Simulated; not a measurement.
CHCl$_{3}$, charge -1, doublet, at the geometry of the source list (a state made from the parent by changing its charge; the spin is typed, not shown lowest) (a gas-phase anion, which may not be bound at this level). Base run: MP2/STO-3G.

The input:
Input:
```yaml
crystal:
  periodic: [false, false, false]
  atoms:
    - {symbol: Cl, position_ang: [-0.80000000, 1.48110000, -0.43510000]}
    - {symbol: C, position_ang: [0.00290000, 0.00110000, 0.11580000]}
    - {symbol: Cl, position_ang: [-0.90250000, -1.42970000, -0.40560000]}
    - {symbol: Cl, position_ang: [1.66890000, -0.06370000, -0.48340000]}
    - {symbol: H, position_ang: [0.03060000, 0.01120000, 1.20840000]}
basis:
  gaussian:
    orbitals: STO-3G
total_charge: -1
magnetization: {spin_polarized: true, initial_magnetization: 1}
correlation: {method: mp2}
```

Variants of this job, named by their change:

```json
[
 {"change": "base", "ΔE vs base (eV)": "0.00", "SCF-reference <S^2>": "0.755"},
 {"change": "charge = 0; multiplicity = 3", "ΔE vs base (eV)": "1.64", "SCF-reference <S^2>": "2.006"},
 {"change": "charge = 0; multiplicity = 1", "ΔE vs base (eV)": "-6.64", "SCF-reference <S^2>": "0.000"},
 {"change": "charge = -2; multiplicity = 1", "ΔE vs base (eV)": "16.59", "SCF-reference <S^2>": "0.000"},
 {"change": "charge = -1; multiplicity = 6", "ΔE vs base (eV)": "21.14", "SCF-reference <S^2>": "8.758"},
 {"change": "charge = 1; multiplicity = 2", "ΔE vs base (eV)": "3.95", "SCF-reference <S^2>": "0.755"},
 {"change": "charge = -1; multiplicity = 4", "ΔE vs base (eV)": "9.95", "SCF-reference <S^2>": "3.763"}
]
```

All states are at the same geometry, so the differences are vertical. Another spin state of an ion may lie lower. Anions depend strongly on diffuse functions, and one that lies above the neutral species isn't bound at this level. A row whose <S^2> is well above S(S+1) is a mixture of spin states.
